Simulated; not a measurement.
Input:

Input:
```yaml
crystal:
  periodic: [false, false, false]
  atoms:
    - {symbol: C, position_ang: [0.00394345, 0.00524516, 0.76725426]}
    - {symbol: Cl, position_ang: [-0.01752138, 1.48253369, -0.22626440]}
    - {symbol: Cl, position_ang: [0.01529894, -1.48548974, -0.20614288]}
    - {symbol: H, position_ang: [-0.89039947, -0.00050138, 1.37837936]}
    - {symbol: H, position_ang: [0.90452024, 0.01928333, 1.36901878]}
basis:
  gaussian:
    orbitals: def2-TZVPD
hamiltonian:
  xc: {name: PBE}
total_charge: 1
magnetization: {spin_polarized: true, initial_magnetization: 1}
```

What final total energy does it print?

-958.92819 Eh (PBE/def2-TZVPD). The basis has 147 functions.
